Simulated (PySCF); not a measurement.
Molecule: SMILES C/C=C/OC, C₄H₈O.

Bonds (- single, = double, # triple, : aromatic): C1-C2, C2=C3, C3-O4, O4-C5. C1 carries H6, H7, H8; C2 carries H9; C3 carries H10; C5 carries H11, H12, H13. Stereochemistry as in C/C=C/OC.

Frames of a GFN2-xTB Langevin trajectory at 300 K; GIAO PBE0/pcSseg-1 shieldings in PySCF, gas phase, non-relativistic; equivalent atoms averaged within each frame.

Shifts are taken against calculated references (same method and geometry level): ¹³C (186.93 ppm), ¹H (31.72 ppm) against TMS; H2O for ¹⁷O (336.08 ppm). The references are static minima.

**Question.** How do the shifts (ppm) fluctuate along the trajectory?

**Answer.** 
| time (fs) | C3 | C2 | C5 | C1 | O4 | H10 | H9 | H11/H12/H13 | H6/H7/H8 |
| --- | --- | --- | --- | --- | --- | --- | --- | --- | --- |
| optimised geometry | 155.4 | 98.9 | 55.6 | 16.6 | 107.2 | 6.59 | 4.49 | 3.60 | 1.73 |
| 250 | 153.9 | 92.7 | 59.7 | 13.5 | 114.8 | 6.68 | 4.47 | 4.20 | 1.46 |
| 425 | 160.9 | 104.1 | 55.5 | 10.2 | 103.5 | 6.96 | 3.98 | 3.64 | 1.18 |
| 625 | 160.7 | 104.0 | 57.2 | 14.8 | 97.7 | 7.02 | 5.13 | 4.18 | 1.89 |
| 800 | 154.4 | 100.3 | 57.5 | 14.8 | 111.9 | 6.72 | 5.11 | 3.87 | 1.10 |
| 1000 | 156.6 | 99.7 | 54.4 | 13.0 | 102.0 | 6.71 | 4.64 | 3.92 | 1.70 |
| mean of frames | 157.3 | 100.2 | 56.8 | 13.3 | 106.0 | 6.82 | 4.67 | 3.96 | 1.47 |
| standard deviation | 3.3 | 4.6 | 2.0 | 1.9 | 7.2 | 0.16 | 0.48 | 0.23 | 0.34 |

5 frames give an uncertainty of the mean of about the standard deviation over 2.2 at best, since frames this close in time may not be independent; classical motion lacks zero-point vibration, and the reference would need the same averaging.

Cost: 5 timed runs behind this (PBE0/pcSseg-1 NMR shielding; inputs of 13 atoms) took 8.2 to 9 s of wall time each (median 8.3 s), on one thread of Intel Xeon Platinum 8488C (where recorded). Some hosts were shared with other jobs.
